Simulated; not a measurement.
Two isomers of C4H6S: A = `CC1=CSC1`, B = `C/C=C1\CS1`.

Computed with an electronic-structure code on PBE0-D4/def2-TZVP structures; ΔE is electronic, products minus reactants. CCSD(T)/CBS is the MP2 limit (def2-TZVPP, def2-QZVPP) plus CCSD(T) − MP2 in def2-TZVPP, frozen cores. Functionals use def2-TZVPP. B3LYP here is the variant with VWN-RPA as its local correlation; programs differ in this.

A:

Z-matrix (Å, degrees):
```
C
C 1 1.481
H 1 1.095 2 111.4
H 1 1.095 2 111.4 3 -119.3
H 1 1.092 2 110.8 3 120.3
C 2 1.337 1 132.9 3 -120.4
C 2 1.502 1 128.3 3 59.6
S 6 1.766 2 98.4 1 -180.0
H 6 1.082 2 133.7 1 0.0
H 7 1.092 2 115.8 1 -65.7
H 7 1.092 2 115.8 1 65.7
```

B:

```xyz
11

C     0.509   -1.262    0.893
C     0.116   -0.837   -0.482
C    -0.262    0.389   -0.786
C    -0.504    1.729   -0.286
S    -0.792    1.421   -2.071
H     0.438   -0.435    1.601
H    -0.132   -2.074    1.253
H     1.537   -1.639    0.911
H     0.146   -1.582   -1.272
H     0.344    2.370   -0.060
H    -1.399    1.921    0.299
```

Question: Which isomer does CCSD(T)/CBS put lower? Give the gap. (Estimate.)

Answer: The calculation gave: A, by 6.1 kcal/mol.

Question: Give E(B) − E(A) in kcal/mol with MP2/def2-TZVPP, B3LYP-D4, r2SCAN-D4, PBE-D4, PBE0-D4, CCSD(T)/def2-TZVPP, HF/def2-TZVPP. (An estimate is asked.)

Answer: the program gave: MP2/def2-TZVPP 5.4, B3LYP-D4 3.7, r2SCAN-D4 3.1, PBE-D4 3.8, PBE0-D4 4.9, CCSD(T)/def2-TZVPP 5.7, HF/def2-TZVPP 5.5. None reverses the order clearly.

Question: Does the order hold for the free energy at 298.15 K (harmonic terms from PBE0-D4)? (An estimate is asked.)

Answer: The calculation gave: Yes: G(B) − G(A) = +5.6 kcal/mol.

Largest T1 diagnostic: 0.012.

At CCSD(T), def2-SVP lies −1.8 kcal/mol from the extrapolated value and def2-TZVPP −0.4 kcal/mol. From BLYP to BHLYP (50 % exact exchange), in def2-TZVPP and without D4, E(B) − E(A) moves by +2.7 kcal/mol.

Wall-clock times of runs on species here (11 atoms): PBE-D4/def2-TZVPP single point (2 runs), 1.1 to 3.5 s each; CCSD(T)/def2-SVP single point (2 runs), 1.9 to 6 s each; B3LYP-D4/def2-TZVPP single point (2 runs), 1.9 to 6.5 s each; MP2/def2-QZVPP single point (2 runs), 9.5 to 41 s each; PBE0-D4/def2-TZVP relaxation (2 runs), 25 to 41 s each; PBE0-D4/def2-TZVP vibrational analysis (2 runs), 61 s to 2.4 min each. They ran on 4 threads of AMD EPYC 9R45 or Arm Neoverse V1. The hosts were shared with other jobs. The program was a development build.
